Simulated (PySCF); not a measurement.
# BF (SMILES [B]F): NEVPT2(10,8)/STO-3G

Aim: the energy change on altering one bond length of BF at NEVPT2(10,8)/STO-3G, from 2 runs. 

The results are computed with PySCF 2.14.0.

23 further runs of the same task are left out: 9 that didn't finish, 14 set aside as unsound or not needed.

## Step 1: The molecule

BF: 2 atoms, total charge 0, spin state singlet. As SMILES, `[B]F`. The coordinates come from a GFN2-xTB relaxation.

Bond lengths: B1–F2 1.244 Å.

## Step 2: The energy at NEVPT2(10,8)/STO-3G

run.py reads:

```python
import numpy
from pyscf import gto, scf, mp, mcscf, mrpt

system = gto.M(
    atom='''
B    0.000000   0.000000   0.000000
F    0.000000   0.000000   1.244390
''',
    spin=0,
    basis='sto-3g',
    max_memory=1860,
    charge=0,
    verbose=3,
)

mf = system.RHF()
mf.conv_tol = 1e-10
mf.kernel()
if not mf.converged:
    mf = mf.newton().run(mf.mo_coeff, mf.mo_occ)

pt = mp.MP2(scf.addons.convert_to_uhf(mf)).run()
noons, natorbs = mcscf.addons.make_natural_orbitals(pt)
print('natural occupations', numpy.round(noons[:40], 4))
cas = mcscf.CASSCF(mf, 8, 10)
cas.fix_spin_(ss=0.0)
cas.natorb = True
cas.kernel(natorbs)
e_pt2 = mrpt.NEVPT(cas).kernel()
e_final = cas.e_tot + e_pt2
print(f'total energy: {e_final:.8f} hartree')
```

Run with:

```
$ OMP_NUM_THREADS=1 python run.py
```

The log of the run:

```text
converged SCF energy = -122.356631291901
E(UMP2) = -122.418817475585  E_corr = -0.0621861836844672
E(SCS-UMP2) = -122.419470104705  E_corr = -0.0628388128041016
natural occupations [2.     2.     1.9996 1.9893 1.9859 1.9859 1.9754 0.0246 0.0246 0.0147]
CASSCF energy = -122.441021114902
CASCI E = -122.441021114902  E(CI) = -35.0394425221464  S^2 = 0.0000000
Sr    (-1)',   E = -0.00000000000000
Si    (+1)',   E = -0.00005390639115
Sijrs (0)  ,   E = 0.00000000000000
Sijr  (+1) ,   E = -0.00000000000000
Srsi  (-1) ,   E = -0.00000000000000
Srs   (-2) ,   E = 0.00000000000000
Sij   (+2) ,   E = -0.00007664394431
Sir   (0)' ,   E = -0.00000000000000
Nevpt2 Energy = -0.000130550335464
total energy: -122.44115167 hartree
```

Wall time 1.6 s (1 thread of Arm Neoverse V2, shared host); peak memory 0.13 GiB.

## Step 3: The distorted shape, same level

job.py reads:

```python
import numpy
from pyscf import gto, scf, mp, mcscf, mrpt

mol = gto.M(
    atom='''
B      0.000000     0.000000    -4.232816
F      0.000000     0.000000     2.351556
''',
    verbose=3,
    basis='sto-3g',
    unit='bohr',
    max_memory=1860,
)

mf = mol.RHF()
mf.conv_tol = 1e-10
mf.kernel()
if not mf.converged:
    mf = mf.newton().run(mf.mo_coeff, mf.mo_occ)

pt = mp.MP2(scf.addons.convert_to_uhf(mf)).run()
noons, natorbs = mcscf.addons.make_natural_orbitals(pt)
print('natural occupations', numpy.round(noons[:40], 4))
cas = mcscf.CASSCF(mf, 8, 10)
cas.fix_spin_(ss=0.0)
cas.natorb = True
cas.kernel(natorbs)
e_pt2 = mrpt.NEVPT(cas).kernel()
etot = cas.e_tot + e_pt2
print(f'total energy: {etot:.8f} hartree')
```

Run with:

```
$ OMP_NUM_THREADS=1 python job.py
```

The log of the run:

```text
converged SCF energy = -121.86922107784
E(UMP2) = -122.122699245502  E_corr = -0.253478167662684
E(SCS-UMP2) = -122.173381890273  E_corr = -0.304160812433212
natural occupations [2.     2.     1.9987 1.9987 1.9987 1.9635 1.2984 0.7118 0.0151 0.0151]
CASSCF energy = -122.175724144782
CASCI E = -122.175724144782  E(CI) = -29.0176003077227  S^2 = 0.0000000
Sr    (-1)',   E = -0.00000000000000
Si    (+1)',   E = -0.00000786703620
Sijrs (0)  ,   E = 0.00000000000000
Sijr  (+1) ,   E = -0.00000000000000
Srsi  (-1) ,   E = -0.00000000000000
Srs   (-2) ,   E = 0.00000000000000
Sij   (+2) ,   E = -0.00001986004565
Sir   (0)' ,   E = -0.00000000000000
Nevpt2 Energy = -0.000027727081848
total energy: -122.17575187 hartree
```

It took 1.9 s on 1 thread of Arm Neoverse V2, shared host; peak memory 0.13 GiB.

## Step 4: What came out

Level: NEVPT2(10,8)/STO-3G.

| quantity | value |
| --- | --- |
| first shape: total energy | -122.44115 Eh |
| first shape: dipole moment (Hartree–Fock density) | 1.17 D |
| first shape: HOMO energy (Hartree–Fock orbitals) | -7.57 eV |
| first shape: LUMO energy (Hartree–Fock orbitals) | 9.06 eV |
| first shape: HOMO–LUMO gap (Hartree–Fock orbitals) | 16.64 eV |
| distorted shape: total energy | -122.17575 Eh |
| distorted shape: dipole moment (Hartree–Fock density) | 5.25 D |
| distorted shape: HOMO energy (Hartree–Fock orbitals) | -1.93 eV |
| distorted shape: LUMO energy (Hartree–Fock orbitals) | 2.86 eV |
| distorted shape: HOMO–LUMO gap (Hartree–Fock orbitals) | 4.79 eV |
| energy change with the B1–F2 bond stretched from 1.244 to 3.484 Å | 7.222 eV |

With the B1–F2 bond stretched from 1.244 to 3.484 Å the energy rises by 7.22 eV (167 kcal/mol). The first shape isn't relaxed at this level, so the change isn't measured from a minimum. The minimal basis adds a large error of its own.
